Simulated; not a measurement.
System: bcc Mo. Method: HSE06 (PAW).

An unreconstructed slab of the (100) face, at its r²SCAN geometry and not relaxed again under HSE06 (forces up to 0.27 eV/Å remain), has 8 atoms, two equal faces of 9.929 Å² each and an energy of -39658.8788 eV. A bulk cell of 2 atoms with the same orientation and in-plane k mesh has -9915.8424 eV. Energies are extrapolated to zero smearing.

Run with plane-wave cutoff 500 eV, 8×8×1 k mesh (along the axes of the cell as run), Fermi–Dirac smearing 0.1 eV, scalar-relativistic PAW data made under PBE.

Worked out: γ = (E_slab − N E_bulk per atom)/2A = [-39658.8788 − 8 × (-9915.8424/2)]/(2 × 9.929) = 0.2261 eV/Å². With 16.022 J/m² per eV/Å² this is 3.62 J/m², or 2.25 eV per surface cell and face.

Note: exact exchange on metals is sensitive to the k mesh and can open a false gap; the run warned that the count of filled bands differs between k points; the run warned that its SCF threshold was loose for the stress; the run warned that its exchange threshold was loose for the stress.
